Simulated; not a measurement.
Input file:

```yaml
crystal:
  periodic: [false, false, false]
  atoms:
    - {symbol: B, position_ang: [0.000000, -0.080006, 0.000000]}
    - {symbol: H, position_ang: [0.000000, 0.429067, -1.077008]}
    - {symbol: H, position_ang: [0.000000, 0.429067, 1.077008]}
basis:
  gaussian: {orbitals: cc-pVDZ, point_charges: [{charge: -0.50, position_ang: [3.331, -0.392, -0.495]}]}
magnetization: {spin_polarized: false, initial_magnetization: 1}
correlation: {active_space: {window: {electrons: 3, orbitals: 3}, states: [{multiplicity: 2, weights: [1, 1]}], root: 2}}
accuracy: high
scf: {omitted_lower_state_checks: [cluster_reference]}
```

```sh
$ dft run in.yaml --threads 1 --pin off --events-out ev --progress --plain --max-ram 2393MiB
```

Question: How does this run end?

Answer: Refused. The input was made wrong on purpose (root beyond the states), so the run isn't a sound calculation of what was asked.
```
Error: the active space averages no state 2, counted from zero
```

The calculation behind this (3 atoms in its input) lasted 0.03 s of wall time on one thread of Intel Xeon Platinum 8375C. The host was shared with other jobs. The program was a development build.
